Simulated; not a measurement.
# Cs₂SnI₆ (Fm-3m, No. 225)

These are r²SCAN (PAW) values and carry that method's errors.

Run with plane-wave cutoff 560 eV, 6×6×6 k mesh, Fermi–Dirac smearing 0.01 eV, scalar-relativistic PAW data made under PBE.

Cell (relaxed at this level):

```yaml
crystal:
  lattice:
    - [0.00000, 5.91879, 5.91879]
    - [5.91879, 0.00000, 5.91879]
    - [5.91879, 5.91879, 0.00000]
  atoms:
    - { symbol: I, position: [0.75629, 0.24371, 0.24371] }
    - { symbol: I, position: [0.24371, 0.75629, 0.24371] }
    - { symbol: I, position: [0.24371, 0.75629, 0.75629] }
    - { symbol: I, position: [0.75629, 0.24371, 0.75629] }
    - { symbol: I, position: [0.24371, 0.24371, 0.75629] }
    - { symbol: I, position: [0.75629, 0.75629, 0.24371] }
    - { symbol: Cs, position: [0.25000, 0.25000, 0.25000] }
    - { symbol: Cs, position: [0.75000, 0.75000, 0.75000] }
    - { symbol: Sn, position: [0.00000, 0.00000, 0.00000] }
```

- band gap = 0.46 eV

Note: the volume lies 6 % above that of the published cell.

Spin–orbit coupling is not included; with these elements it can move the gap by several tenths of an eV or more.

Static lattice: no zero-point or thermal effects.

The result took about 2.8 core-minutes (a rough figure).
